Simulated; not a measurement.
System: zinc-blende AlSb. Method: PBE+SOC (PAW).

Input file:

Input:
```yaml
crystal:
  lattice:
    - [0.0, 3.1331297343, 3.1331297343]
    - [3.1331297343, 0.0, 3.1331297343]
    - [3.1331297343, 3.1331297343, 0.0]
  atoms:
    - { symbol: Al, position: [0.0, 0.0, 0.0] }
    - { symbol: Sb, position: [0.25, 0.25, 0.25] }
basis:
  ecutwfc: 520
  ecutrho_ratio: 4
  xc_grid: 2
kpoints:
  mp_grid: { grid: [10, 10, 10] }
hamiltonian:
  xc: pbe
  dispersion: none
  pseudopotentials: { kind: paw }
scf:
  occupations: { method: fermi_dirac, width: 0.01 }
  convergence: { dr2_threshold: 0.0000000002 }
output:
  forces: true
  stress: true
  eigenvalues: true
magnetization:
  noncollinear: true
  spin_orbit: true
```

How many irreducible k-points, plane waves at Γ does the program set up, and what pressure does the run end with?

47 irreducible k-points, 1639 plane waves at Γ; P = -0.93 GPa, so the cell is stretched and would shrink at this level.

Output (set-up and result lines):

```
Crystal: 2 atoms, lattice volume = 61.513 Å³
Basis set: ecut = 520 eV, 1639 PW (Γ), exchange–correlation on 72×72×72 points (8 copies of the dense FFT grid, shifted against one another)
Bands: 26, of which v1, the nominal top of the filled ones, is band 18 counted from 1 (17 counted from 0)
Symmetry: 24 space group operations + 24 with time reversal
k-points: 47 of 1000 (time reversal used)
Initial density: superposition of atomic densities (chi_scale 0.1, normalization cell, long waves kept (reshape's long-wave potential 0.00 eV rms))
Functional: x = pbe(κ = 0.804, μ = 0.2195149727645171), c = pbe(β = 0.06672455060314922)
SCF 1 converged in 9 iterations: F = -7024.748219 eV  dr2 = 4.80e-11
SCF converged after 9 iterations
Free energy (F): -7024.748219 eV
Internal energy: -7024.748219 eV  (E = F + TS)
E sigma→0 (E₀):  -7024.748219 eV
Fermi energy:    6.242175 eV
--- Forces (eV/Å), atoms counted from 1 ---
  atom   1  Al     0.00000000    -0.00000000    -0.00000000
  atom   2  Sb    -0.00000000     0.00000000     0.00000000
--- Stress (GPa, compression-positive) ---
       -0.929931       0.000000      -0.000000
        0.000000      -0.929931       0.000000
        0.000000       0.000000      -0.929931
  P = ⅓ Tr σ = -0.9299 GPa (-9.299 kbar)
```

The cell is one volume of an energy–volume scan, off the minimum.

Cost on a shared machine: very roughly 14 core-seconds.

The program is a quantum-chemistry and plane-wave code.
